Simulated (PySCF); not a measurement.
Geometries of 3 isomers of C6H6N2O2, from PBE0-D3(BJ)/def2-SVP geometry optimisation, gas phase in PySCF. One conformer each, no zero-point energy, no frequencies.

**Question.** Which isomer lies lowest at this level?
A.
```xyz
16
angstrom
C     -2.960   -0.494    0.075
O     -1.548   -0.589   -0.033
C     -0.873    0.545    0.150
O     -1.389    1.606    0.387
C      0.599    0.344    0.028
C      1.194   -0.880   -0.236
C      2.588   -0.892   -0.313
N      3.339    0.192   -0.148
N      2.774    1.355    0.102
C      1.453    1.441    0.189
H     -3.251   -0.209    1.097
H     -3.353    0.259   -0.622
H     -3.354   -1.487   -0.169
H      0.599   -1.784   -0.375
H      3.137   -1.815   -0.518
H      1.038    2.432    0.399
```
B.
```xyz
16
angstrom
N     -2.794    0.102   -0.053
C     -1.434    0.053   -0.033
C     -0.753   -1.174   -0.186
C      0.629   -1.228   -0.139
C      1.356   -0.056    0.061
N      2.808   -0.112    0.109
O      3.407    0.928    0.291
O      3.335   -1.196   -0.037
C      0.710    1.170    0.215
C     -0.672    1.224    0.169
H     -3.264    0.994   -0.098
H     -3.321   -0.706   -0.348
H     -1.326   -2.092   -0.341
H      1.168   -2.168   -0.257
H      1.311    2.066    0.369
H     -1.182    2.183    0.290
```
C.
```xyz
16
angstrom
C      2.462   -0.517    0.135
O      1.143   -0.307    0.569
C      0.230   -0.069   -0.458
C      0.533    1.198   -1.168
N      0.799    2.183   -1.712
C     -1.148   -0.030    0.114
C     -1.682    0.885    1.067
N     -2.916    0.592    1.373
O     -3.233   -0.513    0.637
C     -2.192   -0.878   -0.102
H      3.065   -0.719    1.030
H      2.531   -1.385   -0.547
H      2.874    0.370   -0.380
H      0.276   -0.872   -1.224
H     -1.196    1.742    1.535
H     -2.326   -1.754   -0.736
```

**Answer.** A. That is `COC(=O)C1=CN=NC=C1`, 23.3 kcal/mol below the next.

```
                 SMILES                                             atoms numbered as above      E (Eh)  relative (kcal/mol)  relative (kJ/mol)  dipole (D)
        COC(=O)c1ccnnc1       [CH3:1][O:2][C:3](=[O:4])[c:5]1[cH:6][cH:7][n:8][n:9][cH:10]1  -491.26374                  0.0                0.0        5.17
Nc1ccc([N+](=O)[O-])cc1  [NH2:1][c:2]1[cH:3][cH:4][c:5]([N+:6](=[O:7])[O-:8])[cH:9][cH:10]1  -491.22660                 23.3               97.5        7.37
    CO[C@H](C#N)c1cnoc1      [CH3:1][O:2][C@H:3]([C:4]#[N:5])[c:6]1[cH:7][n:8][o:9][cH:10]1  -491.18991                 46.3              193.8        4.16
```

As drawn, the lowest has a C=O bond, an N–N linkage and a C(=O)–O unit, which the highest lacks; the highest has a C≡N group and an N–O linkage, which the lowest lacks.

Timing: 3 timed runs behind this (PBE0-D3(BJ)/def2-SVP geometry optimisation; inputs of 16 atoms) took 2.2 to 4.4 min of wall time each, on one thread of Arm Neoverse V1 (where recorded). Some hosts were shared, so the times are rough.
